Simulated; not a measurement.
Results of PBE+SOC (plane waves, PAW) for 1T (CdI2-type) TaSe₂ (undistorted form, which takes a superstructure on cooling).

Numerical settings: plane-wave cutoff 520 eV, PAW data made under PBE.

Computed at the level's own relaxed cell.

### Question
Estimate the volume per atom, lattice constant a and c axis length that the calculation returns.

### Answer

volume per atom: 24.62 Å³/atom
lattice constant a: 3.497 Å
c axis length: 6.976 Å

Note: the cell comes from a level without a dispersion term, which matters for the spacing of layers, chains or molecules; the relaxation could not lower the start's symmetry, so the cell can be a saddle point above a distorted one; the bulk modulus comes from volumes at which shape and atoms were relaxed; the cell has widely spaced layers and the level no dispersion term, so their spacing and the moduli can rest on weak binding.

It cost very roughly 2.0 core-hours of CPU time.
